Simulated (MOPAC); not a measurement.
MOPAC input (PM6) for singlet methylene, run closed-shell. The electronic ground state of CH2 is the triplet; in a FORCE run, MOPAC's words "ground state" mean only that no vibration is imaginary.

```
PM6 FORCE THERMO(298,298) PRECISE LET GEO-OK AUX(PRECISION=9) THREADS=1
CH2

C     0.00583710 1    0.00024863 1    0.14023723 1
H    -0.00757872 1    0.88662757 1   -0.46694789 1
H    -0.03112111 1   -0.88827614 1   -0.46282061 1
```

From the last part of the output:

```
     H    3   3.704927   0.510573   3.961359

          HEAT OF FORMATION =     105.898918 KCALS/MOLE

          ZERO POINT ENERGY       9.308 KCAL/MOL

           NORMAL COORDINATE ANALYSIS (Total motion = 1 Angstrom)

   Root No.       1         2         3

                 1 A1      1 B2      2 A1

                1161.5    2674.6    2675.2

           1   -0.0377   -0.0535   -0.0210
           2   -0.0553    0.0365   -0.0308
           3    0.0000   -0.0000    0.0000
           4    0.0244    0.4676    0.4780
           5    0.4659    0.0000   -0.0570
           6   -0.0000   -0.0000    0.0000
           7    0.4249    0.1705   -0.2273
           8    0.1926   -0.4354    0.4243
           9   -0.0000    0.0000   -0.0000

           MASS-WEIGHTED COORDINATE ANALYSIS (NORMAL COORDINATES)

   Root No.       1         2         3

                 1 A1      1 B2      2 A1

                1161.5    2674.6    2675.2

           1   -0.1862   -0.2648   -0.1048
           2   -0.2729    0.1807   -0.1536
           3    0.0000   -0.0000    0.0000
           4    0.0349    0.6698    0.6899
           5    0.6665    0.0000   -0.0822
           6   -0.0000   -0.0000    0.0000
           7    0.6079    0.2442   -0.3281
           8    0.2755   -0.6237    0.6124
           9   -0.0000    0.0000   -0.0000

          DESCRIPTION OF VIBRATIONS

 VIBRATION          1    1A1         ATOM PAIR     ENERGY CONTRIBUTION    RADIAL
 FREQUENCY          1161.55         C 1 -- H 3         +50.0% ( 56.2%)      5.3%
 TRANSITION DIPOLE   0.1281         C 1 -- H 2         +50.0% ( 56.2%)      5.3%
 TRAVEL (Ang.)       0.3270
 REDUCED MASS        0.5430
 EFFECTIVE MASS      1.7408
 FORCE CONSTANT      0.4317

 VIBRATION          2    1B2         ATOM PAIR     ENERGY CONTRIBUTION    RADIAL
 FREQUENCY          2674.60         C 1 -- H 2         +50.0% ( 72.0%)     96.4%
 TRANSITION DIPOLE   0.3718         C 1 -- H 3         +50.0% ( 72.0%)     96.4%
 TRAVEL (Ang.)       0.2176
 REDUCED MASS        0.5325
 EFFECTIVE MASS      1.5798
 FORCE CONSTANT      2.2444

 VIBRATION          3    2A1         ATOM PAIR     ENERGY CONTRIBUTION    RADIAL
 FREQUENCY          2675.15         C 1 -- H 3         +50.0% ( 69.4%)     99.2%
 TRANSITION DIPOLE   0.2014         C 1 -- H 2         +50.0% ( 69.4%)     99.2%
 TRAVEL (Ang.)       0.2282
 REDUCED MASS        0.4841
 EFFECTIVE MASS      1.1904
 FORCE CONSTANT      2.0410

      SYMMETRY NUMBER FOR POINT-GROUP C2v =  2

          SYSTEM IS A GROUND STATE

 CH2

          MOLECULE IS NOT LINEAR

          THERE ARE  3 GENUINE VIBRATIONS IN THIS SYSTEM
          THIS THERMODYNAMICS CALCULATION IS LIMITED TO
          MOLECULES WHICH HAVE NO INTERNAL ROTATIONS

                    CALCULATED THERMODYNAMIC PROPERTIES
                                          *
   TEMP. (K)   PARTITION FUNCTION   H.O.F.    ENTHALPY  HEAT CAPACITY ENTROPY
                                   KCAL/MOL   CAL/MOLE    CAL/K/MOL  CAL/K/MOL

 298.00  VIB.     0.1004D+01                    12.2643     0.2326     0.0485
         ROT.     0.5703D+02                   888.2803     2.9808    11.0163
         INT.     0.5724D+02                   900.5446     3.2134    11.0648
         TRA.     0.5079D+26                  1480.4672     4.9680    33.8608
         TOT.                      105.899    2381.0118     8.1814    44.9256

   *: NOTE: HEATS OF FORMATION ARE RELATIVE TO THE
            ELEMENTS IN THEIR STANDARD STATE AT 298K
              (=  Standard Enthalpy of Formation).

            Hvib:  Zero-point energy is not included.
                   frequencies of less than zero cm-1 are not included.
            Hrot = (3/2)RT
            Htra = (3/2)RT + pV = (5/2)RT

            Heat capacity is Cp, not Cv

          For more information, see: HTTP://OpenMOPAC.net/Manual/thermochemistry.html

           FORCE CONSTANT IN CARTESIAN COORDINATES (Millidynes/A)

    ATOM   CHEMICAL       X               Y               Z
   NUMBER   SYMBOL  FORCE CONSTANT  FORCE CONSTANT  FORCE CONSTANT

      1       C        4.436321        3.558217        0.000106
      2       H        3.929360        0.384636        0.000085
      3       H        1.006924        3.307072        0.000085

 **********************
 *                    *
 * JOB ENDED NORMALLY *
 *                    *
 **********************

 == MOPAC DONE ==
```
